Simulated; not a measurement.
Species: CH$_{3}$O (charge 0, doublet). It need not be the lowest isomer of its formula. SMILES: O[CH2]

Atoms: C1, O2, H3, H4, H5. Bonds: C1-O2, C1-H4, C1-H5, O2-H3.

Optimised bond lengths (Å) and angles (degrees) at several levels: HF/def2-TZVP with the program; SVWN5/def2-TZVP with the program; PBE/def2-TZVP with the program; r2SCAN/def2-TZVP with the program; PBE0/def2-TZVP with the program; wB97X-V/def2-TZVP with the program; MP2/def2-TZVP with the program.

| coordinate | HF/def2-TZVP | SVWN5/def2-TZVP | PBE/def2-TZVP | r2SCAN/def2-TZVP | PBE0/def2-TZVP | wB97X-V/def2-TZVP | MP2/def2-TZVP |
|---|---|---|---|---|---|---|---|
| C1-O2 | 1.353 | 1.349 | 1.371 | … | 1.357 | 1.363 | 1.365 |
| C1-H4 | 1.076 | 1.093 | 1.091 | 1.084 | 1.084 | 1.085 | 1.081 |
| C1-H5 | 1.072 | 1.089 | 1.087 | 1.080 | 1.080 | 1.081 | 1.077 |
| O2-H3 | 0.941 | 0.973 | 0.972 | … | 0.960 | 0.962 | 0.964 |
| O2-C1-H4 | 118.1 | 120.0 | 119.3 | 119.2 | 119.2 | 118.8 | 118.6 |
| O2-C1-H5 | 113.4 | 114.3 | 113.5 | 113.7 | 113.9 | 113.7 | 113.2 |
| H4-C1-H5 | 119.5 | 122.3 | 121.5 | … | 121.2 | 121.4 | 120.7 |
| C1-O2-H3 | 110.8 | 109.9 | 108.9 | … | 109.6 | 109.5 | 108.7 |

Q: Complete the blanks.

A: 
- C1-O2, r2SCAN/def2-TZVP: 1.367
- O2-H3, r2SCAN/def2-TZVP: 0.963
- H4-C1-H5, r2SCAN/def2-TZVP: 121.8
- C1-O2-H3, r2SCAN/def2-TZVP: 109.0
